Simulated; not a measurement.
## Worked example: correlation energy of H2N–N⁺, doublet

Geometry: that of the H2N–N, singlet, kept fixed.

```xyz
4

N     0.0000    0.0000    0.5222
N     0.0000    0.0000   -0.6814
H     0.0000    0.8651    1.1058
H     0.0000   -0.8651    1.1058
```

Basis cc-pVTZ. Correlated methods freeze the noble-gas cores, which leaves 11 electrons in 86 orbitals. R marks a restricted (for open shells ROHF) determinant, U an unrestricted one.

Full CI isn't at hand for all of this; UCCSDT(Q) serves as the reference, and is uncertain by the last step of the cluster series or more.

Unrestricted rows (U) aren't spin-pure: their determinants' ⟨S²⟩ exceeds S(S+1) by up to 0.21, so they mix in states of higher spin.

UCCSD has a T1 diagnostic of 0.046 and a largest doubles amplitude of 0.13.

Runs differ by some tens of microhartree through their thresholds and, for an open shell, their frozen cores, so steps under 0.03 kcal/mol mean nothing.

```csv
level,total energy (hartree)
UHF,-109.741583
UMP2,-110.077258
UCCSD,-110.109946
UCCSD(T),-110.125679
UCCSDT,-110.126880
UCCSDT(Q),-110.127926
```

Task: What is the correlation energy at UCCSDT(Q), and what share of it do UMP2 and UCCSD recover?

Result: E(corr) = -110.127926 − (-109.741583) = -0.386343 hartree = -10.513 eV. UMP2: -0.335675 / -0.386343 = 86.89 %. UCCSD: -0.368363 / -0.386343 = 95.35 %.

Task: By how many kcal/mol does UCCSD(T) miss UCCSDT(Q) (1 hartree = 627.509 kcal/mol), and which steps make up the rest?

Result: -110.125679 − (-110.127926) = 0.002247 hartree = 1.41 kcal/mol. Steps: UCCSDT − UCCSD(T) = -0.75, UCCSDT(Q) − UCCSDT = -0.66 kcal/mol. Differences between like states or geometries often cancel part of this.

Run times: 48 timed runs behind this (inputs of 4 atoms) took 0.4 to 18 s of wall time each (median 2.2 s), on 1 to 2 threads of AMD EPYC 7R13, plus one NVIDIA H100 GPU for 34 of the runs. Of these: CCSD(T)/cc-pVTZ (6 runs), 1.8 to 9.5 s each on 1 to 2 threads, plus one NVIDIA H100 GPU for 5 of the runs; CCSDT(Q)/cc-pVTZ (6 runs), 3.8 to 18 s each on one NVIDIA H100 GPU, with 2 threads. Each time covers all that its run computed. The hosts and some GPUs were shared, and the program was a development build.
